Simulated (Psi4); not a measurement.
**CH3BO (SMILES [BH3-]C#[O+]) in Psi4**

Aim: the energy of CH3BO.

The results are computed with Psi4 1.11.

3 further runs of the same task are left out: 1 that didn't finish, 2 set aside as unsound or not needed.

## Step 1: Starting point

CH3BO: 6 atoms, total charge 0, spin state singlet. SMILES: `[BH3-]C#[O+]`. The coordinates come from a GFN2-xTB relaxation.

Bond lengths: B1–C2 1.473 Å, C2–O3 1.142 Å, B1–H4 1.186 Å, B1–H5 1.187 Å, B1–H6 1.188 Å. Angles: B1–C2–O3 178.8°, C2–B1–H4 107.2°, C2–B1–H5 106.3°, C2–B1–H6 105.3°, H4–B1–H5 112.5°, H4–B1–H6 112.5°, H5–B1–H6 112.4°.

## Step 2: The input as written

ch3bo.xyz reads:

```xyz
6
CH3BO
B     -0.267820     0.395530    -0.192970
C      0.482140    -0.749160     0.351570
O      1.081050    -1.621230     0.782350
H     -1.421210     0.151210    -0.065180
H      0.052740     0.493160    -1.331590
H      0.073090     1.330480     0.455820
```

job.py reads:

```python
import psi4

psi4.set_memory(1600000000)
psi4.set_num_threads(1)
psi4.core.set_output_file('psi4.out', False)

with open('ch3bo.xyz') as f:
    atoms = ''.join(f.readlines()[2:])
mol = psi4.geometry('0 1\n' + atoms + 'symmetry c1')

options = {'scf_type': 'pk', 'restricted_docc': [10], 'mcscf_type': 'df', 'mcscf_algorithm': 'ts', 'mcscf_maxiter': 40, 'active': [3], 'nat_orbs': True, 'mcscf_r_convergence': 0.0001, 'mcscf_e_convergence': 1e-06, 'max_scf_iter': 100}
psi4.set_options(options)

energy_value = psi4.energy("casscf/LANL2DZ")
print(f'total energy {energy_value:.8f} hartree = {energy_value * 27.211386:.5f} eV')
```

Started as:

```
python job.py
```

psi4.out:

```text
Error: option MAX_SCF_ITER is not contained in the list of available options.

Did you mean?
```

On the terminal:

```text
Error: option MAX_SCF_ITER is not contained in the list of available options.

Did you mean?

Traceback (most recent call last):
  File "job.py", line 12, in <module>
    psi4.set_options(options)
```

It took 0.84 s on 1 thread of Intel Xeon Platinum 8488C (Sapphire Rapids), shared host; peak memory 0.14 GiB.

## Step 3: Reading the log

The program refused the input.

The telling line is `Error: option MAX_SCF_ITER is not contained in the list of available options.`. The fault: the input text is malformed or holds a word that the program doesn't know.
